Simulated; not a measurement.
Basis-set extrapolation for `OC(O)(F)Cl` (PBE0-D4/def2-TZVP geometry, frozen core, the Gaussian-basis code of the program). Multiplicity 1, RHF reference.

```tsv
	def2-TZVPP	def2-QZVPP
HF	-747.840822	-747.866300
MP2 correlation	-1.076563	-1.170954
CCSD(T) correlation	-1.137715	not run
```

Energies in hartree. Use E(X) = E(∞) + A·exp(−7.88·√X) for Hartree–Fock and E(X) = E(∞) + B·X^(−2.97) for correlation, with X = 3 and 4, and add CCSD(T) minus MP2 of the smaller set to the MP2 limit.

**Question.** What is the CCSD(T) energy at the basis-set limit?

**Answer.** HF limit: -747.866300 + (-0.025478) × 0.13774 = -747.86981. MP2 limit: -1.170954 + (-0.094391) × 0.74074 = -1.24087. Higher-order term: -1.137715 − (-1.076563) = -0.06115. Total: -749.17183 hartree, 507.5 kJ/mol below CCSD(T)/def2-TZVPP.

Wall-clock times of runs on this molecule (7 atoms): PBE0-D4/def2-TZVPP single point, 3.4 s; PBE0-D4/def2-TZVP vibrational analysis, 1.9 min. They ran on 2 threads of Arm Neoverse V1. The hosts were shared, so the times are rough. The program was a development build.
